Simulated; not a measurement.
This script for a ladder of methods at one geometry of C₂H₂O₂S, SMILES OC1=C(S)O1 with the program through its Python package holds a mistake.

`c2h2o2s_methods.py`
```python
'''C2H2O2S at several levels of theory.'''

from pathlib import Path

import dft as az
from ase import Atoms
import numpy as np

params = {
    'basis_set': 'cc-pVDZ',
}


def main() -> None:
    atoms = Atoms(['O', 'C', 'C', 'S', 'O', 'H'], positions=[
        [-1.1519, -0.063, 1.2006],
        [0.0473, 0.42, 0.8588],
        [0.6501, 0.1585, -0.3002],
        [0.1532, -0.7328, -1.6054],
        [1.1542, -0.4039, 0.8562],
        [-1.6873, 0.7808, 1.4951],
    ])
    mol = az.Crystal.molecule_from_ase(atoms)

    calc = mol.calculation().basis(gaussian=params['basis_set'])

    print('functional    E (Ha)        dipole (D)   HOMO (eV)  LUMO (eV)')
    for name in ['hf', 'hse06', 'lc_wpbe', 'revpbe', 'cam_b3lyp']:
        rep = calc.functional(name).forces().orbitals().run(threads=1, runs_dir='runs').report
        lines = Path(rep['orbitals_path']).read_text().splitlines()
        field_of = lambda key: [line.split('=')[1].strip() for line in lines if line.startswith(key)]
        orbitals = [(27.211386 * float(e), s, float(n)) for e, s, n in zip(field_of('Ene='), field_of('Spin='), field_of('Occup='))]
        homo = max(e for e, _, n in orbitals if n > 0.5)
        lumo = min(e for e, _, n in orbitals if n < 0.5)
        dipole = 4.803205 * np.linalg.norm(rep['charge_distribution']['dipole_moment_e_ang'])
        print(f'{name:10s} {rep["free_energy_ev"] / 27.211386246:14.6f} {dipole:9.3f} {homo:11.3f} {lumo:10.3f}')


if __name__ == '__main__':
    main()
```

```console
$ python c2h2o2s_methods.py
functional    E (Ha)        dipole (D)   HOMO (eV)  LUMO (eV)
hf            -623.387194     3.646      -4.584      0.592
hse06         -624.882234     3.174      -4.718     -3.315
lc_wpbe       -625.007264     3.294      -4.946     -0.724
revpbe        -625.161330     3.052      -4.358     -3.588
cam_b3lyp     -625.193223     3.185      -4.840     -1.744
```

No error stopped it. What is wrong with the input all the same?

The fault: an atom is missing. The correction:

```diff
--- before
+++ after
@@ -14,3 +14,3 @@
 def main() -> None:
-    atoms = Atoms(['O', 'C', 'C', 'S', 'O', 'H'], positions=[
+    atoms = Atoms(['O', 'C', 'C', 'S', 'O', 'H', 'H'], positions=[
         [-1.1519, -0.063, 1.2006],
@@ -21,2 +21,3 @@
         [-1.6873, 0.7808, 1.4951],
+        [0.8956, -0.2275, -2.5507],
     ])
```

After the fix:

```console
$ python c2h2o2s_methods.py
functional    E (Ha)        dipole (D)   HOMO (eV)  LUMO (eV)
hf            -623.916540     3.000      -8.355      0.639
hse06         -625.446348     2.681      -4.944     -3.220
lc_wpbe       -625.577926     2.773      -8.023     -0.610
revpbe        -625.722003     2.491      -3.895     -3.534
cam_b3lyp     -625.757985     2.737      -6.673     -1.656
```

What to keep in mind:
- Total energies depend on the basis set; only differences at equal settings carry meaning.
- The geometry is a force-field or estimated start, not a minimum of this method, and the basis set is short of its limit. A lower total doesn't mark the better method: functionals have no common bound, and MP2 and coupled cluster aren't variational.
- Levels such as HOMO and LUMO are orbital energies: with these approximate functionals they aren't the ionisation energy and electron affinity, and their gap isn't the fundamental gap.
- For Al to Cl the sets with a tight d function, cc-pV(X+d)Z, are usual.
- hse06 follows the composition of plane-wave codes, whose totals differ by tens of mHa, up to about 0.1 Ha, from the form usual in Gaussian-basis programs (wpbeh).
- Timing: 18 s on 1 thread of Arm Neoverse V2, on a shared host, peak memory 0.25 GiB.
